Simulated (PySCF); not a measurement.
**NEVPT2(3,3)/STO-6G run of BH2Cl− (SMILES [BH2-]Cl)**

Aim: the energy change on altering one bond length of BH2Cl− at NEVPT2(3,3)/STO-6G, from 2 runs. Input form: a Python script.

The results are computed with PySCF 2.14.0.

10 further runs of the same task are left out: 1 that didn't finish, 9 set aside as unsound or not needed.

## (1) The molecule

The species is BH2Cl− (4 atoms), meant as a doublet with charge -1. SMILES: `[BH2-]Cl`. Geometry: relaxed at GFN2-xTB.

Bond lengths: B1–Cl2 1.923 Å, B1–H3 1.212 Å, B1–H4 1.212 Å. Angles: Cl2–B1–H3 107.8°, Cl2–B1–H4 107.8°, H3–B1–H4 115.8°.

## (2) The energy at NEVPT2(3,3)/STO-6G

Contents of calc.py:

```python
import numpy
from pyscf import gto, scf, mp, mcscf, mrpt

mol = gto.M(
    atom='B -0.072740 -0.194320 -0.337270; Cl 1.390160 0.062360 0.884750; H -0.963970 -0.752550 0.264630; H -0.353460 0.884500 -0.812110',
    spin=1,
    charge=-1,
    basis='sto-6g',
    max_memory=1860,
    verbose=3,
)

mf = scf.ROHF(mol)
mf.conv_tol = 1e-10
mf.kernel()
if not mf.converged:
    mf = mf.newton().run(mf.mo_coeff, mf.mo_occ)

pt = mp.MP2(scf.addons.convert_to_uhf(mf)).run()
noons, natorbs = mcscf.addons.make_natural_orbitals(pt)
print('natural occupations', numpy.round(noons[:40], 4))
cas = mcscf.CASSCF(mf, 3, 3)
cas.fix_spin_(ss=0.75)
cas.natorb = True
cas.kernel(natorbs)
e_pt2 = mrpt.NEVPT(cas).kernel()
e_tot = cas.e_tot + e_pt2
print(f'total energy: {e_tot:.8f} hartree')
```

On the command line:

```
OMP_NUM_THREADS=1 python calc.py
```

Output:

```text
converged SCF energy = -483.654125863374
E(UMP2) = -483.686566384323  E_corr = -0.0324405209490716
E(SCS-UMP2) = -483.691619589535  E_corr = -0.0374937261613133
natural occupations [2.     2.     2.     2.     2.     1.9999 1.9998 1.9997 1.9993 1.993
 1.9912 1.9898 1.0005 0.0098 0.0089 0.0079]
CASSCF energy = -483.658146551976
CASCI E = -483.658146551976  E(CI) = -1.52470064208529  S^2 = 0.7500000
Sr    (-1)',   E = -0.00072944663576
Si    (+1)',   E = -0.00077071471390
Sijrs (0)  ,   E = -0.00731960416693
Sijr  (+1) ,   E = -0.00251765571021
Srsi  (-1) ,   E = -0.00154270434622
Srs   (-2) ,   E = -0.00326599460216
Sij   (+2) ,   E = -0.00305362233686
Sir   (0)' ,   E = -0.01217572720492
Nevpt2 Energy = -0.031375469716953
total energy: -483.68952202 hartree
```

Run time: 0.78 s. Hardware: 1 thread of Arm Neoverse V2, shared host; peak memory 0.12 GiB.

## (3) The distorted shape

Contents of job.py:

```python
import numpy
from pyscf import gto, scf, mp, mcscf, mrpt

mol = gto.M(
    atom='B 0.640212 0.252244 -0.818768; Cl 2.103112 0.508924 0.403252; H -0.963970 -0.752550 0.264630; H 0.359492 1.331064 -1.293608',
    charge=-1,
    verbose=3,
    max_memory=1860,
    basis='sto-6g',
    spin=1,
)

myscf = scf.ROHF(mol)
myscf.conv_tol = 1e-10
myscf.kernel()
if not myscf.converged:
    myscf = myscf.newton().run(myscf.mo_coeff, myscf.mo_occ)

pt = mp.MP2(scf.addons.convert_to_uhf(myscf)).run()
noons, natorbs = mcscf.addons.make_natural_orbitals(pt)
print('natural occupations', numpy.round(noons[:40], 4))
cas = mcscf.CASSCF(myscf, 3, 3)
cas.fix_spin_(ss=0.75)
cas.natorb = True
cas.kernel(natorbs)
e_pt2 = mrpt.NEVPT(cas).kernel()
etot = cas.e_tot + e_pt2
print(f'total energy: {etot:.8f} hartree')
```

On the command line:

```
OMP_NUM_THREADS=1 python job.py
```

Output:

```text
converged SCF energy = -483.468519336786
E(UMP2) = -483.523249620694  E_corr = -0.0547302839080952
E(SCS-UMP2) = -483.531290984519  E_corr = -0.062771647732598
natural occupations [2.     2.     2.     2.     2.     1.9999 1.9998 1.9993 1.9986 1.9904
 1.989  1.9468 1.0028 0.0526 0.011  0.0099]
CASSCF energy = -483.524163959239
CASCI E = -483.524163959239  E(CI) = -1.25161509298050  S^2 = 0.7500000
Sr    (-1)',   E = -0.00015297460530
Si    (+1)',   E = -0.00028201841734
Sijrs (0)  ,   E = -0.01506927469289
Sijr  (+1) ,   E = -0.00302704141890
Srsi  (-1) ,   E = -0.00095290160920
Srs   (-2) ,   E = -0.00024521738525
Sij   (+2) ,   E = -0.00040785456919
Sir   (0)' ,   E = -0.00440552339674
Nevpt2 Energy = -0.024542806094816
total energy: -483.54870677 hartree
```

Wall time 0.78 s (1 thread of Arm Neoverse V2, shared host); peak memory 0.12 GiB.

## (4) Outcome

Level: NEVPT2(3,3)/STO-6G.

```
                                                         quantity          value
                                        first shape: total energy  -483.68952 Eh
                                    distorted shape: total energy  -483.54871 Eh
energy change with the B1–H3 bond stretched from 1.212 to 2.181 Å       3.832 eV
```

**Reading.** With the B1–H3 bond stretched from 1.212 to 2.181 Å the energy rises by 3.83 eV (88 kcal/mol). The first shape isn't relaxed at this level, so the change isn't measured from a minimum. The minimal basis adds a large error of its own. The HOMO (first shape) lies at positive energy, 9.10 eV: the electron is unbound at this level or held by a compact basis; values depend on the basis. 
